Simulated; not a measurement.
## One elementary step

Start structure (C$_{2}$H$_{9}$B, singlet), relaxed at PBE0-D4/def2-TZVP:

```xyz
12
angstrom
B -0.2336 1.1870 0.0490
C 0.3251 -0.1121 -0.6755
C -0.0985 -1.4356 -0.0496
H -1.3995 1.2133 0.3697
H 0.1734 2.2804 -0.2555
H 0.5903 1.3653 1.2137
H -0.0814 0.9888 1.4634
H 1.4157 -0.0786 -0.7786
H -0.0550 -0.0613 -1.7041
H 0.2651 -2.2987 -0.6137
H 0.2864 -1.5358 0.9715
H -1.1877 -1.5127 0.0096
```

The step: C₂H₇B ([BH2][CH2][CH3]) + H₂ → C₂H₆ (CC) + BH₃; bonds formed: B1–H7, C2–H6; bonds broken: B1–C2, H6–H7. Program: an electronic-structure code. Basis: def2-TZVPP and def2-QZVPP. Cores are frozen in the correlated methods. Extrapolation: Hartree–Fock as exp(−7.88 √X), correlation as X^−2.97. Energies below are by CCSD(T) at an estimated basis limit (MP2 extrapolated from triple and quadruple zeta, plus CCSD(T) − MP2 in triple zeta).

Q: What are the electronic barrier and the energy of the step, from the start structure to the end structure? (To be estimated.)

A: By the calculation: Barrier 0.612 eV; step energy -0.224 eV (downhill); reverse barrier, their difference, 0.836 eV. Barrier and step energy count from the start structure, the reverse barrier from the end structure.

The saddle point: One imaginary mode of 1050i cm⁻¹.
| pair | start (Å) | saddle (Å) | end (Å) |
| --- | --- | --- | --- |
| B1–H7 | 1.44 | 1.27 | 1.20 |
| C2–H6 | 2.41 | 1.45 | 1.12 |
| B1–C2 | 1.59 | 1.77 | 2.53 |
| H6–H7 | 0.81 | 1.10 | 1.95 |

Zero-point energy (harmonic, PBE0-D4): ZPE is 2.797 eV at the start and 2.816 eV at the saddle, so the barrier goes from 0.612 to 0.630 eV.

No T1 diagnostic of these runs exceeds 0.010.

Labels in which every atom is bracketed show which atoms are joined, not bond orders.

For scale, one of the runs: CCSD(T)/def2-TZVPP, 219 basis functions, launched by `dft run in.yaml --threads 2 --pin off --events-out ev --progress --plain --max-ram 4352MiB`. The run took 81 s on 2 CPU threads of an Arm Neoverse V1 (shared host), with 3.4 GiB of host memory at its peak.
